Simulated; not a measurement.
Breaking the O1–Cl2 bond in ClHO (SMILES OCl) (multiplicity 1 held, fragments rigid). Energies count from the point at 1.702 Å.
Geometry at that point (charge 0, multiplicity 1):
```xyz
3

O     -1.017     0.430     0.000
Cl     0.571    -0.181     0.000
H     -1.564    -0.369     0.000
```

Restricted levels (R-, RO-) in cc, def2 and unpolarised 6-31G sets keep to the state of the molecule at rest. U- levels take the lowest unrestricted solution at each point, which mixes spins at long bonds. Levels need not reach the same state.

Frozen-core correlation.

Codes used: the program. Each number belongs to the level named beside it.

Energies in kcal/mol.

```
R (Å)  R-HF/cc-pV(D+d)Z  U-HF/cc-pV(D+d)Z  U-MP2/cc-pV(D+d)Z  U-CCSD/cc-pV(D+d)Z  R-CCSDT/cc-pV(D+d)Z
-----  ----------------  ----------------  -----------------  ------------------  -------------------
1.361              58.5              58.5               67.1                67.7                 69.1
1.531               8.3               8.3               12.6                13.0                 13.8
1.702               0.0               0.0                0.0                 0.0                  0.0
1.872               9.6               7.4               18.3                 5.0                  3.2
2.042              26.4               8.6               36.8                17.0                 12.3
2.297              54.5               6.8               44.7                32.1                 26.3
2.552              80.7               5.8               47.2                38.2                 36.1
2.978             115.3               5.2               48.5                40.6                 43.6
3.403             139.4               5.2               49.1                41.2                 45.7
3.914             157.7               5.7               49.8                41.9                 46.2
4.594             171.0               6.1               50.3                42.3                 46.3
5.445             179.1               6.2               50.4                42.4                 46.4
```

Doubts at one or more of the structures used: a restricted determinant that unrestricted orbitals would lower (R-HF/cc-pV(D+d)Z, R-CCSDT/cc-pV(D+d)Z); a spin-contaminated determinant (U-HF/cc-pV(D+d)Z, U-MP2/cc-pV(D+d)Z, U-CCSD/cc-pV(D+d)Z); T1 above 0.05 (U-CCSD/cc-pV(D+d)Z, R-CCSDT/cc-pV(D+d)Z); the program's own flag: other amplitudes (U-CCSD/cc-pV(D+d)Z); other coupled-cluster roots lie near (R-CCSDT/cc-pV(D+d)Z).
